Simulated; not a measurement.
Reaction (formal hydrolysis of a C–N bond): `C#CC(C)N` + H₂O → `C#CC(C)O` + NH₃

Calculated with an electronic-structure code (gas phase, PBE0-D4/def2-TZVP geometries, no zero-point term in ΔE). CBS: MP2 limit from def2 TZ/QZ plus the TZ coupled-cluster correction, frozen cores. This one scheme is used for every species. Each species was taken in one conformer, which may not be the lowest.

| species | CCSD(T)/CBS(def2) energy (Eh) |
| --- | --- |
| `C#CC(C)N` | -211.05588 |
| H₂O | -76.37941 |
| `C#CC(C)O` | -230.92071 |
| NH₃ | -56.50880 |

Task: Work out ΔE.

Result: ΔE = (-230.92071) + (-56.50880) − (-211.05588) − (-76.37941) = 0.00578 Eh = +3.6 kcal/mol.

Largest T1 diagnostic among the species: 0.011.

Leaving LDA and LC-ωPBE aside and taking each functional with its dispersion term where it has one, the values, not all of them listed here, spread over 1.8 kcal/mol, from B97M-V to PBE-QIDH. From BLYP to BHLYP (50 % exact exchange), in def2-TZVPP and without D4, ΔE moves by +0.8 kcal/mol.

Wall-clock times of runs on species here: PBE0-D4/def2-TZVP vibrational analysis (4 runs), 0.8 s to 2 min each. They ran on 2 to 4 threads of various AMD EPYC and Arm Neoverse processors (where recorded). Some shared hosts; development build.
